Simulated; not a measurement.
Program: an electronic-structure code. Geometries: PBE0-D4/def2-TZVP. ΔE: electronic, gas phase. CBS: MP2 limit from def2 TZ/QZ plus the TZ coupled-cluster correction, frozen cores. This one scheme is used for every species. DFT in def2-TZVPP. HSE06 is defined as in plane-wave codes.

Reaction (hydrogenolysis of a C–C bond): `CC1CCCS1` + H₂ → `C1CCSC1` + CH₄

CCSD(T)/CBS gives -14.0 kcal/mol.

Question: Another level gave -17.1 kcal/mol. Which?
A. LDA (SPW92)/def2-TZVPP
B. BHLYP-D4/def2-TZVPP
C. revPBE/def2-TZVPP
D. HSE06-D4/def2-TZVPP

Answer: C. revPBE -17.1, LDA (SPW92) -12.9, HSE06-D4 -14.8, BHLYP-D4 -16.0 kcal/mol.

Largest T1 diagnostic among the species: 0.010.

Leaving LDA and LC-ωPBE aside and taking each functional with its dispersion term where it has one, the values, not all of them listed here, spread over 3.5 kcal/mol, from B2PLYP to revPBE-D4. LDA lies +2.9 kcal/mol from PBE without D4. The D4 term adds +2.7 kcal/mol with B3LYP and +1.5 kcal/mol with PBE0; it sums over pairs of atoms, weighted by their polarisabilities, and B3LYP, whose exchange is more repulsive, gets the larger term. In def2-TZVPP, CCSD(T) changes the Hartree–Fock value by +5.5 kcal/mol (the triples alone add +1.1 kcal/mol) and MP2 changes it by +6.7 kcal/mol.

B3LYP here is the variant with VWN-RPA as its local correlation; programs differ in this.

CCSD(T)/CBS has its own doubt, a few kJ/mol and more with outer-core shells, so smaller differences from it don't rank the levels.

Wall times of runs on species here (2 to 16 atoms): PBE0-D4/def2-TZVPP single point (4 runs), 0.05 to 3.5 s each on 2 to 4 threads, plus one NVIDIA H100 GPU for one of the runs; PBE0-D4/def2-TZVP vibrational analysis (4 runs), 0.15 s to 3.5 min each on 2 to 4 threads, plus one NVIDIA H100 GPU for one of the runs. They ran on AMD EPYC 7R13 or Arm Neoverse V2 (where recorded). Some hosts and some GPUs were shared, and the program was a development build.
